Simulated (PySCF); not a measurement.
C4H10, triplet, at the geometry of the source list (a higher spin typed on purpose: for a closed-shell molecule this is an excited state); CCSD(T)/STO-3G in PySCF.

Here is a job for PySCF.
```python
from pyscf import gto, scf, cc

mol = gto.M(
    atom='''
C    -0.03590000    1.36340000   -0.48850000
C     0.02980000    0.12190000    0.39650000
C     1.26030000   -0.71250000    0.05250000
C    -1.23910000   -0.71120000    0.23980000
H     0.85810000    1.97080000   -0.36510000
H    -0.11450000    1.07820000   -1.53570000
H    -0.90090000    1.97170000   -0.23340000
H     0.10820000    0.44330000    1.44170000
H     2.16890000   -0.12850000    0.18190000
H     1.21320000   -1.04820000   -0.98150000
H     1.32210000   -1.58850000    0.69450000
H    -1.20550000   -1.58720000    0.88380000
H    -2.11770000   -0.12630000    0.50310000
H    -1.34700000   -1.04690000   -0.78970000
''',
    basis='sto-3g',
    spin=2,
    verbose=4,
)

mf = scf.UHF(mol)
mf.kernel()

mycc = cc.CCSD(mf)
mycc.kernel()
et = mycc.ccsd_t()
print('E(CCSD(T)) = %.10f' % (mycc.e_tot + et))
```

What the program printed (banner, timings and long lists left out):

```
PySCF version 2.14.0

[INPUT] verbose = 4
[INPUT] num. atoms = 14
[INPUT] num. electrons = 34
[INPUT] charge = 0
[INPUT] spin (= nelec alpha-beta = 2S) = 2
[INPUT] symmetry False subgroup None
[INPUT] Mole.unit = angstrom
[INPUT] Symbol           X                Y                Z      unit          X                Y                Z       unit  Magmom
[...]
nuclear repulsion = 135.248882099874
number of shells = 22
number of NR pGTOs = 90
number of NR cGTOs = 30
basis = sto-3g
ecp = {}

******** <class 'pyscf.scf.uhf.UHF'> ********
method = UHF
initial guess = minao
damping factor = 0
level_shift factor = 0
DIIS = <class 'pyscf.scf.diis.CDIIS'>
diis_start_cycle = 1
diis_space = 8
diis_damp = 0
SCF conv_tol = 1e-09
SCF conv_tol_grad = None
SCF max_cycles = 50
direct_scf = True
direct_scf_tol = 1e-13
number electrons alpha = 18  beta = 16
Set gradient conv threshold to 3.16228e-05
init E= -155.943607407401

cycle= 1 E= -154.747707076374  delta_E=  1.2  |g|= 0.168  |ddm|= 3.55

cycle= 2 E= -154.784063144878  delta_E= -0.0364  |g|= 0.0685  |ddm|= 0.499

cycle= 3 E= -154.79693315379  delta_E= -0.0129  |g|= 0.0413  |ddm|= 0.368

cycle= 4 E= -154.803714491271  delta_E= -0.00678  |g|= 0.0352  |ddm|= 0.315

cycle= 5 E= -154.811302859992  delta_E= -0.00759  |g|= 0.0366  |ddm|= 0.369

cycle= 6 E= -154.80552536362  delta_E= 0.00578  |g|= 0.0321  |ddm|= 0.296

cycle= 7 E= -154.795518760882  delta_E= 0.01  |g|= 0.0264  |ddm|= 0.824

cycle= 8 E= -154.795866748809  delta_E= -0.000348  |g|= 0.0212  |ddm|= 0.0752

cycle= 9 E= -154.797786297335  delta_E= -0.00192  |g|= 0.016  |ddm|= 0.226

cycle= 10 E= -154.79904082067  delta_E= -0.00125  |g|= 0.0159  |ddm|= 0.151

cycle= 11 E= -154.79969156819  delta_E= -0.000651  |g|= 0.0162  |ddm|= 0.0773

cycle= 12 E= -154.797093671831  delta_E= 0.0026  |g|= 0.0143  |ddm|= 0.319

cycle= 13 E= -154.796028551168  delta_E= 0.00107  |g|= 0.0109  |ddm|= 0.231

cycle= 14 E= -154.797004118016  delta_E= -0.000976  |g|= 0.00821  |ddm|= 0.265

cycle= 15 E= -154.797523886644  delta_E= -0.00052  |g|= 0.00665  |ddm|= 0.153

cycle= 16 E= -154.798203628076  delta_E= -0.00068  |g|= 0.00482  |ddm|= 0.254

cycle= 17 E= -154.798263764104  delta_E= -6.01e-05  |g|= 0.00422  |ddm|= 0.0434

cycle= 18 E= -154.798427283816  delta_E= -0.000164  |g|= 0.00404  |ddm|= 0.0629

cycle= 19 E= -154.798725569949  delta_E= -0.000298  |g|= 0.00362  |ddm|= 0.124

cycle= 20 E= -154.798912500037  delta_E= -0.000187  |g|= 0.00361  |ddm|= 0.0814

cycle= 21 E= -154.798933767346  delta_E= -2.13e-05  |g|= 0.00362  |ddm|= 0.00906

cycle= 22 E= -154.798936329369  delta_E= -2.56e-06  |g|= 0.00364  |ddm|= 0.00328

cycle= 23 E= -154.798917875102  delta_E= 1.85e-05  |g|= 0.00363  |ddm|= 0.0105

cycle= 24 E= -154.799001821263  delta_E= -8.39e-05  |g|= 0.00343  |ddm|= 0.0557

cycle= 25 E= -154.799275503611  delta_E= -0.000274  |g|= 0.00303  |ddm|= 0.176

cycle= 26 E= -154.799468404352  delta_E= -0.000193  |g|= 0.00249  |ddm|= 0.182

cycle= 27 E= -154.799561014627  delta_E= -9.26e-05  |g|= 0.00162  |ddm|= 0.167

cycle= 28 E= -154.799620943354  delta_E= -5.99e-05  |g|= 0.00145  |ddm|= 0.134

cycle= 29 E= -154.799619718128  delta_E= 1.23e-06  |g|= 0.00142  |ddm|= 0.0435

cycle= 30 E= -154.799635900871  delta_E= -1.62e-05  |g|= 0.000519  |ddm|= 0.0834

cycle= 31 E= -154.799637191312  delta_E= -1.29e-06  |g|= 0.00027  |ddm|= 0.0122

cycle= 32 E= -154.799637347408  delta_E= -1.56e-07  |g|= 0.000175  |ddm|= 0.00318

cycle= 33 E= -154.799637715068  delta_E= -3.68e-07  |g|= 0.000147  |ddm|= 0.0102

cycle= 34 E= -154.799637757066  delta_E= -4.2e-08  |g|= 0.000119  |ddm|= 0.000997

cycle= 35 E= -154.799637844789  delta_E= -8.77e-08  |g|= 8.59e-05  |ddm|= 0.00512

cycle= 36 E= -154.799637901396  delta_E= -5.66e-08  |g|= 7.52e-05  |ddm|= 0.00524

cycle= 37 E= -154.799637916527  delta_E= -1.51e-08  |g|= 7.89e-05  |ddm|= 0.00113

cycle= 38 E= -154.799637875917  delta_E= 4.06e-08  |g|= 6.29e-05  |ddm|= 0.00137

[...]
converged SCF energy = -154.799637858236  <S^2> = 2.0109899  2S+1 = 3.0073177
[...]
cycle = 11  E_corr(UCCSD) = -0.319970035849596  dE = -0.000392611116  norm(t1,t2) = 0.0115049
cycle = 12  E_corr(UCCSD) = -0.320102970627881  dE = -0.000132934778  norm(t1,t2) = 0.00874684
cycle = 13  E_corr(UCCSD) = -0.320279211132656  dE = -0.000176240505  norm(t1,t2) = 0.00765408
cycle = 14  E_corr(UCCSD) = -0.320761197409216  dE = -0.000481986277  norm(t1,t2) = 0.00699997
cycle = 15  E_corr(UCCSD) = -0.32130515691823  dE = -0.000543959509  norm(t1,t2) = 0.00620084
cycle = 16  E_corr(UCCSD) = -0.321642653489409  dE = -0.000337496571  norm(t1,t2) = 0.00458315
cycle = 17  E_corr(UCCSD) = -0.321629647293566  dE = 1.30061958e-05  norm(t1,t2) = 0.00383274
cycle = 18  E_corr(UCCSD) = -0.321633416204646  dE = -3.76891108e-06  norm(t1,t2) = 0.00377947
cycle = 19  E_corr(UCCSD) = -0.321703349090308  dE = -6.99328857e-05  norm(t1,t2) = 0.00385802
cycle = 20  E_corr(UCCSD) = -0.321782143013746  dE = -7.87939234e-05  norm(t1,t2) = 0.00312878
cycle = 21  E_corr(UCCSD) = -0.321796516239082  dE = -1.43732253e-05  norm(t1,t2) = 0.0022394
cycle = 22  E_corr(UCCSD) = -0.321711434675719  dE = 8.50815634e-05  norm(t1,t2) = 0.00164287
cycle = 23  E_corr(UCCSD) = -0.321621671816725  dE = 8.9762859e-05  norm(t1,t2) = 0.00127824
cycle = 24  E_corr(UCCSD) = -0.321589526996818  dE = 3.21448199e-05  norm(t1,t2) = 0.000920225
cycle = 25  E_corr(UCCSD) = -0.321619994149872  dE = -3.04671531e-05  norm(t1,t2) = 0.000661233
cycle = 26  E_corr(UCCSD) = -0.321658071238374  dE = -3.80770885e-05  norm(t1,t2) = 0.000509484
cycle = 27  E_corr(UCCSD) = -0.32167334603363  dE = -1.52747953e-05  norm(t1,t2) = 0.000452419
cycle = 28  E_corr(UCCSD) = -0.321678596050306  dE = -5.25001668e-06  norm(t1,t2) = 0.000442755
cycle = 29  E_corr(UCCSD) = -0.321680158755921  dE = -1.56270562e-06  norm(t1,t2) = 0.000448422
cycle = 30  E_corr(UCCSD) = -0.321691908761133  dE = -1.17500052e-05  norm(t1,t2) = 0.00044203
cycle = 31  E_corr(UCCSD) = -0.321703381123937  dE = -1.14723628e-05  norm(t1,t2) = 0.000423487
cycle = 32  E_corr(UCCSD) = -0.321713361460026  dE = -9.98033609e-06  norm(t1,t2) = 0.000412432
cycle = 33  E_corr(UCCSD) = -0.321719907659828  dE = -6.5461998e-06  norm(t1,t2) = 0.000401608
cycle = 34  E_corr(UCCSD) = -0.321721842704278  dE = -1.93504445e-06  norm(t1,t2) = 0.000387804
cycle = 35  E_corr(UCCSD) = -0.321724096862339  dE = -2.25415806e-06  norm(t1,t2) = 0.000360898
cycle = 36  E_corr(UCCSD) = -0.321725829454545  dE = -1.73259221e-06  norm(t1,t2) = 0.000320169
cycle = 37  E_corr(UCCSD) = -0.321730503376448  dE = -4.6739219e-06  norm(t1,t2) = 0.000291775
cycle = 38  E_corr(UCCSD) = -0.321734780952542  dE = -4.27757609e-06  norm(t1,t2) = 0.000283955
cycle = 39  E_corr(UCCSD) = -0.321737118521248  dE = -2.33756871e-06  norm(t1,t2) = 0.000282503
cycle = 40  E_corr(UCCSD) = -0.321735695554165  dE = 1.42296708e-06  norm(t1,t2) = 0.000283078
cycle = 41  E_corr(UCCSD) = -0.321734558499123  dE = 1.13705504e-06  norm(t1,t2) = 0.000281889
cycle = 42  E_corr(UCCSD) = -0.321735707192043  dE = -1.14869292e-06  norm(t1,t2) = 0.000277504
cycle = 43  E_corr(UCCSD) = -0.321740787047754  dE = -5.07985571e-06  norm(t1,t2) = 0.000269073
cycle = 44  E_corr(UCCSD) = -0.321745710860796  dE = -4.92381304e-06  norm(t1,t2) = 0.000258487
cycle = 45  E_corr(UCCSD) = -0.321749758837425  dE = -4.04797663e-06  norm(t1,t2) = 0.000246796
cycle = 46  E_corr(UCCSD) = -0.321753884158976  dE = -4.12532155e-06  norm(t1,t2) = 0.000236587
cycle = 47  E_corr(UCCSD) = -0.321764628952163  dE = -1.07447932e-05  norm(t1,t2) = 0.000225191
cycle = 48  E_corr(UCCSD) = -0.321783110669624  dE = -1.84817175e-05  norm(t1,t2) = 0.000204965
cycle = 49  E_corr(UCCSD) = -0.321793916187109  dE = -1.08055175e-05  norm(t1,t2) = 0.000182033
cycle = 50  E_corr(UCCSD) = -0.321796279338229  dE = -2.36315112e-06  norm(t1,t2) = 0.00017576
UCCSD not converged
E(UCCSD) = -155.1214341375747  E_corr = -0.3217962793382286
UCCSD(T) correction = -0.026373137996611
E(CCSD(T)) = -155.1478072756
```

Convergence was not reached.
